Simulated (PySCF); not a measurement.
Molecule: SMILES CSC, C2H6S.

Bonds (- single, = double, # triple, : aromatic): C1-S2 1.803 Å, S2-C3 1.803 Å. C1 carries H4, H5, H6; C3 carries H7, H8, H9.

Spin–spin couplings on one PBE0-D3(BJ)/def2-SVP geometry, PySCF 2.14.0 with density-fitted response routines, gas phase, non-relativistic, equivalent pairs averaged; isotopes ¹³C, ¹H, ³³S; functional B3LYP.

How do the couplings (Hz) change with the basis set? Times are CPU seconds on 1 thread of an Arm Neoverse V1, shared host. Far from the basis limit: 6-31G*, pcJ-0, def2-TZVP, cc-pVTZ.

Results:


```
    basis set  functions  ¹J(C1,H4)  ¹J(C1,S2)  ²J(H4,H5)  ³J(C1,H7)  core-s
       6-31G*         58      149.0       -6.2      -13.8        4.7     4.9
        pcJ-0         61      122.0      -24.8      -12.0        5.0       5
    def2-TZVP        135      136.6      -11.4      -10.7        5.2      15
        pcJ-1        145      145.2      -14.0      -12.4        5.6      12
      cc-pVTZ        178      129.6      -12.6       -9.8        4.7      21
aug-cc-pVTZ-J        280      146.0      -15.7      -12.9        5.7      43
        pcJ-2        300      144.5      -15.1      -12.5        5.6      48
```

The Fermi-contact term samples the wavefunction at the nucleus, which is why sets with added tight s functions (names with J) are made for couplings.
